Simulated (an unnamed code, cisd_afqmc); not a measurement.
System: C2H3S, charge 0, doublet. C2H3S (SMILES [CH]1CS1, doublet).
B3LYP-D3(BJ)/def2-TZVP minimum from the unnamed code:
```
C
H 1 1.0842
H 1 1.0866 2 114.91
C 1 1.4523 2 119.01 3 -154.95
H 4 1.0800 1 131.27 2 133.83
S 4 1.7250 5 127.44 1 -97.29
```
Charge 0, spin multiplicity 2.

Total energies in cc-pV(D+d)Z, 17 correlated electrons, 7 frozen orbitals. Radicals and triplets start from unrestricted determinants; spin-orbit coupling is neglected. Correlated methods leave the cores frozen. No relativity. The Monte Carlo rows (phaseless AFQMC, CISD trial, step 0.005/hartree) carry one-sigma bars that omit the constraint's bias. Outlying blocks are dropped, and bars are widened where a walk drifts. Over all cases where full CI ran beside it in this data, AFQMC minus full CI had a median of +0.1 mEh and passed +0.4 mEh in a tenth of the cases.

```csv
method,program,energy (Eh),minus CCSDT(Q) (mEh)
HF,unnamed code,-474.93802,438.36
MP2,unnamed code,-475.32267,53.71
CCSD,unnamed code,-475.35849,17.89
CCSD(T),unnamed code,-475.37413,2.25
CCSDT(Q),unnamed code,-475.37638,0.00
AFQMC/CISD,cisd_afqmc,-475.3766 ± 0.0004,-0.2 ± 0.4
```

Rough core times of the unnamed code's runs on a shared machine: CCSD(T) under 20 s, CCSDT(Q) 10 min.
